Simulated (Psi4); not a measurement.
# CHCl2F (dichlorofluoromethane) at HF/cc-pVQZ-DK (sfX2C, density fitting, sweep point 3)

Aim: the vertical electron affinity of CHCl2F (dichlorofluoromethane) at HF/cc-pVQZ-DK (sfX2C, density fitting, sweep point 3), from 2 runs. 

The calculation is run with Psi4 1.11.

### Step 1. Starting point

The species is CHCl2F (5 atoms), meant as a singlet with charge 0. SMILES: `FC(Cl)Cl`. Geometry: relaxed at PBE0-D4/def2-TZVP.

Bond lengths: F1–C2 1.340 Å, C2–Cl3 1.759 Å, C2–Cl4 1.759 Å, C2–H5 1.088 Å. Angles: F1–C2–Cl3 109.4°, F1–C2–Cl4 109.4°, Cl3–C2–Cl4 111.6°, F1–C2–H5 109.7°, Cl3–C2–H5 108.4°, Cl4–C2–H5 108.4°.

### Step 2. A single-point energy at HF/cc-pVQZ-DK (sfX2C, density fitting, sweep point 3)

Input file calc.inp:

```
memory 1600 MB

molecule geom {
  0 1
  F     -1.11607225     0.25038871     2.32511902
  C      0.01209425     0.18783878     0.05801459
  Cl     2.75881117    -1.67580913     0.23980625
  Cl    -2.11724915    -0.99248416    -2.20549936
  H      0.55671332     2.09079298    -0.49605311
  units bohr
  symmetry c1
}

set basis cc-pVQZ-DK
set puream true
set scf_type df
set relativistic x2c

E = energy("scf")
```

Launch:

```sh
$ psi4 -n 1 calc.inp calc.out
```

calc.out:

```text
[...]
  Running in c1 symmetry.
[...]
  Nuclear repulsion =  211.954260614538413
[...]
  Multiplicity = 1
[...]
  Nalpha       = 25
  Nbeta        = 25
[...]
    Number of basis functions: 258
[...]
    WARNING: The X2C and Dirac Hamiltonians have substatially different eigenvalues!
             This is probably caused by the recontraction of the basis set.
[...]
   @DF-RHF iter   1: -1059.83291139576727   -2.16626e-01   1.53637e-03 DIIS/ADIIS
[...]
   @DF-RHF iter   8: -1059.90256769218740   -7.34169e-08   2.91518e-07 DIIS
[...]
    Orbital Energies [Eh]
    ---------------------
    Doubly Occupied:
       1A   -105.236845     2A   -105.236843     3A    -26.365333
       4A    -11.462378     5A    -10.655541     6A    -10.655532
       7A     -8.057245     8A     -8.057242     9A     -8.055381
      10A     -8.055379    11A     -8.055321    12A     -8.055319
      13A     -1.672199    14A     -1.207417    15A     -1.124592
      16A     -0.919607    17A     -0.781201    18A     -0.741931
      19A     -0.725491    20A     -0.605345    21A     -0.572813
      22A     -0.505315    23A     -0.482568    24A     -0.474928
      25A     -0.460531
[...]
  @DF-RHF Final Energy: -1059.90256769218740
   => Energetics <=
    Nuclear Repulsion Energy =            211.9542606145384127
    One-Electron Energy =               -1887.2687501412065103
    Two-Electron Energy =                 615.4119218344806086
    Total Energy =                      -1059.9025676921874037
[...]
 Multipole Moments:
 ------------------------------------------------------------------------------------
     Multipole            Electronic (a.u.)      Nuclear  (a.u.)        Total (a.u.)
 ------------------------------------------------------------------------------------
 L = 1.  Multiply by 2.5417464519 to convert [e a0] to [Debye]
 Dipole X            :         -0.3548045            0.5410048            0.1862004
 Dipole Y            :         -0.9358401            1.4021284            0.4662882
 Dipole Z            :          0.4458979           -0.6868901           -0.2409922
 Magnitude           :                                                    0.5569314
[...]
```

Run time: 3.9 s. Hardware: 1 thread of AMD EPYC 9R45 (Zen 5), shared host; peak memory 0.55 GiB.

### Step 3. The doublet anion, same level

Input file calc.dat:

```
memory 1.6 GB

molecule mol {
  -1 2
  F     -1.11607225     0.25038871     2.32511902
  C      0.01209425     0.18783878     0.05801459
  Cl     2.75881117    -1.67580913     0.23980625
  Cl    -2.11724915    -0.99248416    -2.20549936
  H      0.55671332     2.09079298    -0.49605311
  units bohr
  symmetry c1
}

set basis cc-pVQZ-DK
set reference uhf
set puream true
set scf_type df
set maxiter 150
set relativistic x2c

energy("hf")
print_variables()
```

Launch:

```sh
$ psi4 -i calc.dat -o calc.out -n 1
```

calc.out:

```text
[...]
  Running in c1 symmetry.
[...]
  Nuclear repulsion =  211.954260614538413
[...]
  Multiplicity = 2
[...]
  Nalpha       = 26
  Nbeta        = 25
[...]
    Number of basis functions: 258
[...]
    WARNING: The X2C and Dirac Hamiltonians have substatially different eigenvalues!
             This is probably caused by the recontraction of the basis set.
[...]
   @DF-UHF iter   1: -1059.74230035529581   -1.26015e-01   1.40908e-03 ADIIS/DIIS
[...]
   @DF-UHF iter  14: -1059.80702550867363   -3.55962e-07   2.96501e-07 DIIS
[...]
   @S^2 Observed:                7.640851410E-01
[...]
    Orbital Energies [Eh]
    ---------------------
    Alpha Occupied:
       1A   -105.001741     2A   -105.001737     3A    -26.161068
       4A    -11.195535     5A    -10.420659     6A    -10.420652
       7A     -7.824492     8A     -7.824487     9A     -7.820156
      10A     -7.820150    11A     -7.819962    12A     -7.819955
      13A     -1.468654    14A     -0.989219    15A     -0.901281
      16A     -0.710612    17A     -0.570818    18A     -0.535528
      19A     -0.532052    20A     -0.393548    21A     -0.356944
      22A     -0.288103    23A     -0.262882    24A     -0.255103
      25A     -0.242710    26A      0.066876
    Alpha Virtual:
[...]
  @DF-UHF Final Energy: -1059.80702550867363
   => Energetics <=
    Nuclear Repulsion Energy =            211.9542606145384127
    One-Electron Energy =               -1898.5464670626354291
    Two-Electron Energy =                 626.7851809394232987
    Total Energy =                      -1059.8070255086736324
  UHF NO Occupations:
  HONO-2 :   24  A 1.9973290
  HONO-1 :   25  A 1.9966684
[...]
 Multipole Moments:
 ------------------------------------------------------------------------------------
     Multipole            Electronic (a.u.)      Nuclear  (a.u.)        Total (a.u.)
 ------------------------------------------------------------------------------------
 L = 1.  Multiply by 2.5417464519 to convert [e a0] to [Debye]
 Dipole X            :         -0.6899147            0.5410048           -0.1489099
 Dipole Y            :         -1.4524239            1.4021284           -0.0502956
 Dipole Z            :          0.9699788           -0.6868901            0.2830887
 Magnitude           :                                                    0.3237947
[...]
```

Wall time 6.6 s (1 thread of AMD EPYC 9R45 (Zen 5), shared host); peak memory 0.55 GiB.

### Step 4. Outcome

At HF/cc-pVQZ-DK (sfX2C, density fitting, sweep point 3):

| quantity | value |
| --- | --- |
| singlet CHCl2F: total energy | -1059.90257 Eh |
| singlet CHCl2F: dipole moment | 1.42 D |
| singlet CHCl2F: HOMO energy | -12.53 eV |
| singlet CHCl2F: LUMO energy | 3.01 eV |
| singlet CHCl2F: HOMO–LUMO gap | 15.55 eV |
| doublet anion: total energy | -1059.80703 Eh |
| doublet anion: HOMO energy (highest over α and β) | 1.82 eV |
| doublet anion: LUMO energy (lowest over α and β) | 7.98 eV |
| doublet anion: ⟨S²⟩ | 0.764 |
| vertical electron affinity (to the doublet anion) | -2.600 eV |

What this shows: The anion lies 2.60 eV (60 kcal/mol) above the neutral: the electron isn't bound at this level, and such a value depends on the basis. Without diffuse functions anions come out too high. Hartree–Fock misses the correlation that binds many anions. The HOMO (doublet anion) lies at positive energy, 1.82 eV: the electron is unbound at this level or held by a compact basis; values depend on the basis.
